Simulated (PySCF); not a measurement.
A mixed set of molecules.

All values: CAM-B3LYP/def2-SVPD (PySCF) at PBE0-D3(BJ)/def2-SVP geometries, gas phase, one conformer each. Core orbitals are frozen in the response; Δα² is half the sum of the squared differences of the principal polarisabilities. Atoms past krypton carry effective core potentials. The calculation is non-relativistic apart from the core potentials, for arsenic too. Dipoles and anisotropies that the point group forbids are given as zero.

Question: Rank by polarisability anisotropy Δα, highest first.
A. `[CH3:1][SiH2:2][N:3]([CH3:4])[CH3:5]` with C1–Si2–N3–C4 -46°
B. In(NEt3)H3, `[H][In]([H])([H])<-[N](CC)(CC)CC`
C. `[CH3:1][NH:2][CH:3]1[CH2:4][CH2:5][AsH:6][CH2:7][CH2:8]1` with C1–N2–C3–C4 -68°, N2–C3–C4–C5 172°, C3–C4–C5–As6 58°, C4–C5–As6–C7 -44°, C5–As6–C7–C8 44°
D. `[O:1]=[CH:2][NH:3][CH:4]1[CH:5]=[CH:6]1` with O1–C2–N3–C4 0°, C2–N3–C4–C5 150°
E. `Cl/C=C/Cl`
F. `[CH3:1][C@H:2]([C:3]#[N:4])[CH:5]=[O:6]` with C1–C2–C5–O6 -95°

Answer: E (5.97 Å³), C (4.31 Å³), D (3.63 Å³), F (2.81 Å³), A (2.22 Å³), B (1.20 Å³).

Question: Rank by dipole moment, lowest first.
A. `[CH3:1][C@H:2]([C:3]#[N:4])[CH:5]=[O:6]` with C1–C2–C5–O6 -95° (2-methyl-3-oxopropanenitrile)
B. `O=C1CCC(=O)N1`
C. `[O:1]=[CH:2][NH:3][CH:4]1[CH:5]=[CH:6]1` with O1–C2–N3–C4 0°, C2–N3–C4–C5 150°
D. `Cl/C=C/Cl`
E. `[CH3:1][SiH2:2][N:3]([CH3:4])[CH3:5]` with C1–Si2–N3–C4 -46°
F. `[CH3:1][NH:2][CH:3]1[CH2:4][CH2:5][AsH:6][CH2:7][CH2:8]1` with C1–N2–C3–C4 -68°, N2–C3–C4–C5 172°, C3–C4–C5–As6 58°, C4–C5–As6–C7 -44°, C5–As6–C7–C8 44°

Answer: D (0.00 D), E (0.75 D), F (1.21 D), B (2.19 D), A (2.81 D), C (4.51 D).

Question: Rank by vertical ionisation energy (ΔSCF), highest first.
A. `Cl/C=C/Cl`
B. `CNC1CC[AsH]CC1`
C. `C[C@H](C#N)C=O`
D. `O=CNC1C=C1`
E. `C[SiH2]N(C)C`
F. `O=C1CCC(=O)N1`

Answer: C (10.78 eV), F (10.33 eV), A (9.74 eV), D (9.34 eV), B (8.44 eV), E (8.24 eV).

All values together:

```csv
SMILES,formula,μ (D),HOMO (eV),LUMO (eV),α (Å³),Δα (Å³),electrons,α per electron (Å³),ΔSCF removal energy (eV)
O=CNC1C=C1,C4H5NO,4.51,-8.50,0.58,8.52,3.63,44,0.194,9.34
Cl/C=C/Cl,C2H2Cl2,0.00,-8.75,0.35,8.12,5.97,48,0.169,9.74
Cc1cnoc1,C4H5NO,3.51,-8.85,0.69,8.04,3.55,44,0.183,9.76
[H][In]([H])([H])<-[N](CC)(CC)CC,C6H18InN,4.54,-8.51,0.85,18.32,1.20,110,0.167,–
CCOCCCl,C4H9ClO,2.16,-9.21,1.27,10.38,3.50,58,0.179,–
CNC1CC[AsH]CC1,C6H14AsN,1.21,-7.73,1.32,16.20,4.31,90,0.180,8.44
C[C@H](C#N)C=O,C4H5NO,2.81,-9.76,-0.51,8.03,2.81,44,0.183,10.78
O=C1CCC(=O)N1,C4H5NO2,2.19,-9.34,0.36,8.68,4.43,52,0.167,10.33
C[SiH2]N(C)C,C3H11NSi,0.75,-7.58,1.26,11.02,2.22,50,0.220,8.24
```

Conformers: `[O:1]=[CH:2][NH:3][CH:4]1[CH:5]=[CH:6]1` with O1–C2–N3–C4 0°, C2–N3–C4–C5 150°; `[H][In]([H])([H])<-[N](CC)(CC)CC`; `[CH3:1][CH2:2][O:3][CH2:4][CH2:5][Cl:6]` with C1–C2–O3–C4 73°, C2–O3–C4–C5 170°, O3–C4–C5–Cl6 178°; `[CH3:1][NH:2][CH:3]1[CH2:4][CH2:5][AsH:6][CH2:7][CH2:8]1` with C1–N2–C3–C4 -68°, N2–C3–C4–C5 172°, C3–C4–C5–As6 58°, C4–C5–As6–C7 -44°, C5–As6–C7–C8 44°; `[CH3:1][C@H:2]([C:3]#[N:4])[CH:5]=[O:6]` with C1–C2–C5–O6 -95°; `[CH3:1][SiH2:2][N:3]([CH3:4])[CH3:5]` with C1–Si2–N3–C4 -46°.

A dash marks a removal energy that wasn't run or isn't settled.

Question: By how much does the ΔSCF value exceed −ε(HOMO) over the species that have both?

Answer: By 0.66 to 1.01 eV, 0.87 eV on average, over 7 species.

Cost: 9 timed runs behind this (TDDFT CAM-B3LYP/def2-SVPD; inputs of 6 to 26 atoms) took 17 s to 17 min of wall time each (median 1.8 min), on one thread of AMD EPYC or Arm Neoverse V1 (where recorded). Some hosts were shared, so the times are rough.
